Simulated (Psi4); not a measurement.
# [CHO3]− (bicarbonate) at HF-3c/MINIX

Wanted: a geometry optimisation of [CHO3]− (bicarbonate). 

The calculation is run with Psi4 1.11.

### Step 1. Starting point

The species is [CHO3]− (5 atoms), typed as a singlet with charge -1. SMILES: `O=C([O-])O`. The shape was changed from the relaxed one by the stated rule. The run starts from this shape.

Bond lengths: O1–C2 1.199 Å, C2–O3 1.226 Å, C2–O4 1.288 Å, O4–H5 0.899 Å. Angles: O1–C2–O3 126.9°, O1–C2–O4 112.8°, O3–C2–O4 119.7°, C2–O4–H5 111.0°.

### Step 2. A structure relaxation at HF-3c/MINIX

File cho3.in:

```
memory 1600 mb

molecule molecule1 {
  -1 1
  O
  C 1 r2
  O 2 r3 1 a3
  O 2 r4 1 a4 3 d4
  H 4 r5 2 a5 1 d5

  r2 = 1.198755
  r3 = 1.225526
  a3 = 126.899
  r4 = 1.28753
  a4 = 112.75183
  d4 = -170.65142
  r5 = 0.899405
  a5 = 110.99523
  d5 = -9.54583
  no_reorient
  no_com
}

set reference rks
set scf_type pk
set geom_maxiter 40

optimize('hf-3c')
```

Command:

```console
$ psi4 -i cho3.in -o cho3.out -n 1
```

cho3.out:

```text
Psi4 1.11 release

gradient() will perform analytic gradient computation.

   => Loading Basis Set <=

    Name: MINIX
    Role: ORBITAL
    Keyword: BASIS

   => HF3C: Empirical Dispersion <=

        s6 =       1.000000
        s8 =       0.877700
        a1 =       0.417100
        a2 =       2.914900

         ---------------------------------------------------------
                                   SCF
                              RKS Reference
                        1 Threads,   1525 MiB Core
         ---------------------------------------------------------

  ==> Geometry <==

    Molecular point group: c1
    Full point group: C1

    Geometry (in Angstrom), charge = -1, multiplicity = 1:

[... 92 lines left out ...]
   @RKS iter   5:  -261.24590873053626   -4.41713e-05   7.91073e-05 DIIS
[... 297 lines left out ...]
   @RKS iter   7:  -261.27938772580450   -1.18344e-06   1.14580e-05 DIIS
[... 239 lines left out ...]
   @RKS iter   8:  -261.28030439943950   -2.90279e-07   4.68582e-06 DIIS
[... 239 lines left out ...]
   @RKS iter   9:  -261.28920664263580   -1.05899e-10   1.30121e-07 DIIS
[... 239 lines left out ...]
   @RKS iter  11:  -261.29200362929481   -1.08002e-12   1.02343e-08 DIIS
[... 229 lines left out ...]
  @RKS Final Energy:  -261.29215996506207
[... 238 lines left out ...]
 Dipole X            :         -0.0000055           -0.0005325           -0.0005380
[... 326 lines left out ...]
	  Convergence Criteria     1.00e-06 *    3.00e-04 *             o    1.20e-03 *             o
[... 4 lines left out ...]
Next Geometry in Ang
	Fragment 1 (Ang)

	    O  -0.0001266066  -0.1537849749  -1.2972294574
	    C  -0.0000267451  -0.1540162187  -0.0436900930
	    O  -0.0000422858  -1.0517458247   0.8167059696
	    O   0.0000742648   1.2072184599   0.5285340690
	    H   0.0001024483   1.8054974685  -0.2410241242

    Final optimized geometry and variables:
    Molecular point group: c1
    Full point group: C1

    Geometry (in Angstrom), charge = -1, multiplicity = 1:

    O
    C             1          r2
    O             2          r3      1          a3
    O             2          r4      1          a4      3          d4
    H             4          r5      2          a5      1          d5

    a3        =  133.7776546098
    a4        =  112.8027986482
    a5        =  105.0511147990
    d4        =  179.9884024412
    d5        =    0.0197068407
    r2        =    1.2536467222
    r3        =    1.2433600092
    r4        =    1.4765320913
    r5        =    0.9746961752

    Psi4 run time: 0:00:06.33

[set-up sections that repeat, and orbital energies of the middle runs, are left out above]
```

On the terminal:

```text
Optimizer: Optimization complete!
```

It took 8.1 s on 1 thread of AMD EPYC 7R43 (Zen 3), shared host; peak memory 0.19 GiB.

Steps, from the record of the run:

```csv
step,energy from the first frame kept (eV),largest force (eV/Å)
0,0.0000,9.6640
1,-0.9109,4.3454
2,-0.9359,3.1711
3,-1.1781,1.7216
4,-1.2542,0.5660
5,-1.2585,0.1004
6,-1.2586,0.0626
7,-1.2587,0.0129
```

After the run. Bond lengths: O1–C2 1.254 Å, C2–O3 1.243 Å, C2–O4 1.477 Å, O4–H5 0.975 Å. Angles: O1–C2–O3 133.8°, O1–C2–O4 112.8°, O3–C2–O4 113.4°, C2–O4–H5 105.1°.

### Step 3. What came out

At HF-3c/MINIX:

```
               quantity          value
total energy at the end  -261.29217 Eh
            HOMO energy       -2.28 eV
            LUMO energy       15.02 eV
          HOMO–LUMO gap       17.30 eV
```

In words: At the final geometry: Bond lengths: O1–C2 1.254 Å, C2–O3 1.243 Å, C2–O4 1.477 Å, O4–H5 0.975 Å. Angles: O1–C2–O3 133.8°, O1–C2–O4 112.8°, O3–C2–O4 113.4°, C2–O4–H5 105.1°. The optimisation took 8 steps and changed the energy by -1.259 eV.
